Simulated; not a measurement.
Species: C4H4N, net charge 0, doublet state. SMILES: [c]1ccc[nH]1
Structure (B3LYP-D3(BJ)/def2-TZVP minimum search):
```
C
C 1 1.3720
H 2 1.0762 1 131.33
H 1 1.0778 2 125.81 3 0.00
N 2 1.3836 3 121.13 1 -180.00
H 5 1.0035 2 126.04 3 0.00
C 5 1.3541 6 126.03 2 -180.00
C 7 1.3627 5 111.38 6 180.00
H 8 1.0753 7 127.81 5 -180.00
```
Charge 0, spin multiplicity 2.

Wanted: atomisation energy, in kcal/mol. Set-up: dispersion terms only where a functional's name holds one; frozen cores in correlated levels; non-relativistic; spin-orbit terms left out; 6-31G* and kin with 6d, 5d where marked; atomisation electronic, to ground-state atoms; open shells spin-unrestricted. First-principles rows: single points at B3LYP-D3(BJ) geometries. A UHF reference is markedly spin-contaminated in at least one set, which strains HF and MP2.

| species | coefficient | E at MP2/6-31G*, Eh | E at wB97M-V/def2-TZVPD, Eh |
|---|---|---|---|
| [c]1ccc[nH]1 | -1 | -208.78172 | -209.46693 |
| C atom | +4 | -37.73297 | -37.84643 |
| H atom | +4 | -0.49823 | -0.49411 |
| N atom | +1 | -54.45701 | -54.59266 |

 1 Eh = 627.5095 kcal/mol.

Work the quantity out at each level.


- MP2/6-31G*: the sum of coefficient times E is 1.39991 Eh, or 878.46 kcal/mol. Result: 878.5 kcal/mol.
- wB97M-V/def2-TZVPD: the sum of coefficient times E is 1.51211 Eh, or 948.86 kcal/mol. Result: 948.9 kcal/mol.
